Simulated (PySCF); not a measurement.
An unknown is described by computed data only.

Elements present: C, H and N. Monoisotopic mass: 78.0218 u.

| Property | Result |
| --- | --- |
| Dipole | 5.35 D [PBE0/pcSseg-1] |
| NMR, other nuclei | isotropic shieldings of nuclei other than C and H, by class: -79 (2 N) ppm [GIAO PBE0/pcSseg-1] |
| Rotational structure | rotational constants A, B, C: 7.543, 2.727, 2.003 GHz [GFN2-xTB] |
| 13C NMR | chemical shifts (computed TMS as zero) by class: 126.0 (2 C), 119.3 (2 C) ppm [GIAO PBE0/pcSseg-1] |
| 1H NMR | chemical shifts (computed TMS as zero) by class: 6.08 (2 H) ppm [GIAO PBE0/pcSseg-1] |

Electronic properties: PySCF, gas phase, density fitting. Levels stand in brackets. Isolated species at its GFN2-xTB geometry, gas phase. NMR values are class means; diastereotopic atoms form classes of their own.

Problem. Which formula fits the mass and the elements?

Solution. C4H2N2 (calculated 78.0218). No other formula that holds each of these elements comes within 0.0003 u with a fitting electron parity and a possible valence count.

Problem. Give a SMILES that accounts for the data.

Solution. Numbering: `[N:1]#[C:2]/[CH:3]=[CH:4]\[C:5]#[N:6]`. Its formula, C4H2N2, gives 5 degrees of unsaturation: 0 rings and 5 π bonds in the structure found. 4 carbons fall into 2 classes; from least to most shielded: alkene CH carbon [C3/C4] (126.0 ppm, 2 C), nitrile carbon [C2/C5] (119.3 ppm, 2 C). All hydrogens form one class (6.08 ppm): vinylic hydrogen. The other shieldings belong to: -79 ppm, nitrile nitrogen [N1/N6]. The optimised geometry has point group C2v and is an asymmetric top. Structure: maleonitrile (`N#C/C=C\C#N`). The assignments are read from this structure; whether some other isomer fits the data as well wasn't checked.

Time and hardware: the PBE0/pcSseg-1 NMR shielding run behind this (8 atoms in its input) needed 7.3 s on one thread of Intel Xeon at 2.3 GHz, with a peak memory of 0.54 GiB. The host was shared with other jobs, which can slow a run.
